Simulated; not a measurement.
A first try at a single point in a Gaussian basis of C₄H₉N, SMILES C=CN(C)C, using the program, Python API.

`energy_c4h9n.py`
```python
"""Electronic structure of the C4H9N molecule."""

import sys

import dft as az
import numpy as np
import pandas as pd

GEOMETRY = """
C    -1.88420    0.85080    0.40890
C    -1.02950   -0.07010    0.58090
N     0.24890   -0.13070    0.11720
C     0.89320    0.82850   -0.84690
C     1.05060   -1.37940    0.24610
H    -2.92570    0.81840    0.82230
H    -1.68930    1.79370   -0.16720
H    -1.27600   -0.91990    1.16490
H     0.64140    1.86690   -0.48300
H     1.90520    0.70830   -0.93340
H     0.34630    0.66100   -1.80220
H     0.81610   -1.88960    1.20850
H     2.07540   -1.14160    0.27620
H     0.81470   -2.02560   -0.56340
"""

c4h9n = az.Crystal.molecule()
for line in GEOMETRY.strip().splitlines():
    symbol, *xyz = line.split()
    c4h9n = c4h9n.atom(symbol, [float(v) for v in xyz])

calculation = (
    c4h9n.calculation()
    .basis(gaussian="def2-SVP")
    .functional("r2SCAN")
    .forces()
)
try:
    data = calculation.run(nproc=4, threads=1).report
except az.DftError as error:
    sys.exit(f"{type(error).__name__}: {error}")

print("reference energy %16.6f eV" % data["reference_energy_ev"])
print("total energy     %16.6f eV" % data["free_energy_ev"])
print("occupied (up, down):", data["n_occupied"], " virtual:", data["n_virtual"], " frozen:", data["n_frozen"])

field = data["mean_field"]
print("<S^2> =", round(abs(field["state"]["spin_squared"]), 4), " relativity:", field["relativity"])
print("passes:", field["passes"])
if "symmetry" in field:
    print("occupied orbitals by irrep:", field["symmetry"]["occupied"])

symbols = [site.symbol for site in c4h9n.cartesian_sites]
print("forces (eV/A)")
for symbol, f in zip(symbols, data["forces_ev_ang"]):
    print(f"  {symbol:2s} {f[0]:9.4f} {f[1]:9.4f} {f[2]:9.4f}")

charges = data["charge_distribution"]
table = pd.DataFrame({"atom": symbols, "mulliken": charges["mulliken_charges_e"], "lowdin": charges["lowdin_charges_e"]})
print(table.round(3).to_string())
print("dipole (e A):", np.round(charges["dipole_moment_e_ang"], 4) + 0.0)
```

```console
$ python energy_c4h9n.py
Traceback (most recent call last):
  File "energy_c4h9n.py", line 38, in <module>
    data = calculation.run(nproc=4, threads=1).report
           ~~~~~~~~~~~~~~~^^^^^^^^^^^^^^^^^^^^
TypeError: Calculation.run() got an unexpected keyword argument 'nproc'
```

Why does it end like this?

The fault: run() has no such keyword. The correction:

```diff
--- before
+++ after
@@ -37,3 +37,3 @@
 try:
-    data = calculation.run(nproc=4, threads=1).report
+    data = calculation.run(threads=1).report
 except az.DftError as error:
```

After the fix:

```console
$ python energy_c4h9n.py
reference energy     -5775.342982 eV
total energy         -5775.342982 eV
occupied (up, down): [20, 20]  virtual: [95, 95]  frozen: 0
<S^2> = 0.0  relativity: none
passes: {'evaluations': 16, 'products': 12}
occupied orbitals by irrep: [{'A': 20}, {'A': 20}]
forces (eV/A)
  C    -4.9399    5.3851   -1.0871
  C     3.7794   -2.8144   -0.0433
  N     3.4618   -0.5090   -0.3529
  C    -5.9112    0.4800    1.3778
  C    -2.6418    1.1974    1.5690
  H     0.9769   -0.1932   -0.1503
  H    -0.0005   -0.8105    0.3122
  H    -0.3238   -1.2200    0.7607
  H     0.3749   -0.6137   -0.4561
  H     2.9905   -0.6185   -0.0997
  H     0.5671    0.4288   -0.1760
  H    -0.0544    0.1308   -0.3990
  H     1.7319    0.3689   -0.1160
  H    -0.0109   -1.2118   -1.1394
   atom  mulliken  lowdin
0     C    -0.237  -0.137
1     C     0.159  -0.056
2     N    -0.423  -0.001
3     C     0.097   0.125
4     C     0.110   0.115
5     H     0.041   0.017
6     H     0.027   0.008
7     H    -0.001   0.003
8     H     0.056   0.006
9     H     0.030  -0.032
10    H     0.042  -0.003
11    H     0.043   0.002
12    H     0.027  -0.023
13    H     0.030  -0.025
dipole (e A): [ 0.3769 -0.1809 -0.0966]
```

Reading the output:
- Total energies depend on the basis set; only differences at equal settings carry meaning.
- The geometry is a force-field or estimated start, not a minimum of this method, and the basis set is short of its limit.
- The Löwdin charges here are taken after orthogonalising the functions within each atom; they differ from plain Löwdin charges, and their signs can be unphysical.
- Hardware and time: 7.6 s on 1 thread of Arm Neoverse V1, with other jobs on the host, peak memory 0.28 GiB.

(Lines on the test bed's own set-up are left out of the output.)
